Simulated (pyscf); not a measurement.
Single points on ωB97X-D3(BJ)/def2-SVP structures (PySCF, gas phase).

Cl–HfH(Cl)–Cl (SMILES [Cl][HfH]([Cl])[Cl]) + HF (SMILES F) → HCl (SMILES Cl) + F–HfH(Cl)–Cl (SMILES [F][HfH]([Cl])[Cl])
Surface: singlet. Broken: Cl–Hf, F–H. Formed: Cl–H, F–Hf. Give ΔE‡ and ΔE from ωB97M-D3(BJ)/def2-TZVP, relative to the separated reactants.

ΔE‡ = -0.01 eV, ΔE = -0.27 eV. Zero-point energy shifts the barrier by -0.03 eV. It is a four-centre exchange, with an imaginary mode of 546i cm⁻¹. On the reactant side the descent ends in an adduct with a F–Hf contact, 0.37 eV under the separated species and 0.33 eV under the saddle at ωB97X-D3(BJ)/def2-TZVP. On the product side the descent ends in an adduct with a Cl–Hf contact, 0.35 eV under the separated species and 0.41 eV under the saddle at ωB97X-D3(BJ)/def2-TZVP. At ωB97M-D3(BJ) the saddle lies under the separated reactants, which points to a path from their complex (located at ωB97X-D3(BJ) alone). What is counted as formed (F–Hf) is already present as a longer contact in the reactant adduct; forming that adduct is a step of its own. What is counted as broken (Cl–Hf) persists as a longer contact in the product adduct; parting that adduct is a step of its own. One saddle was located; it need not be the lowest between these sides. Elements past Kr carry the def2 core potentials, without spin-orbit coupling.
